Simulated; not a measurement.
Input file for the program: R-wB97M-V/def2-TZVPPD on CH4 (SMILES C) with ghost functions, monomers drawn apart or pushed together. Files ending in .json are basis or fitting sets from the Basis Set Exchange.

Input:
```yaml
crystal:
  periodic: [false, false, false]
  atoms:
    - {symbol: C, position_ang: [-0.01887497, 0.02546749, -0.10358059]}
    - {symbol: H, position_ang: [0.69670926, 0.08019702, 0.71586449]}
    - {symbol: H, position_ang: [0.51196124, 0.02465682, -1.05456223]}
    - {symbol: H, position_ang: [-0.60206231, -0.89292528, -0.02499005]}
    - {symbol: H, position_ang: [-0.68415836, 0.88923236, -0.07213916]}
basis:
  gaussian:
    orbitals: def2-TZVPPD.json
    ghost_atoms:
      - {symbol: N, position_ang: [-1.07485065, 0.09141488, 4.37962417]}
      - {symbol: C, position_ang: [0.13165597, 0.16835803, 4.99181384]}
      - {symbol: O, position_ang: [1.19935371, 0.20325491, 4.42230456]}
      - {symbol: H, position_ang: [-1.12072627, 0.06035685, 3.37372541]}
      - {symbol: H, position_ang: [-1.92600523, 0.06733836, 4.91222787]}
      - {symbol: H, position_ang: [0.04442000, 0.19681995, 6.09351306]}
hamiltonian:
  xc: {name: wB97M-V}
scf: {lower_state_search: off}
```

Question: Give the final energy of this run.

Answer: -40.4929 hartree.

Question: How many basis functions does it have, and what does it roughly cost on one machine?

Answer: 270 functions; roughly 8 core-seconds.
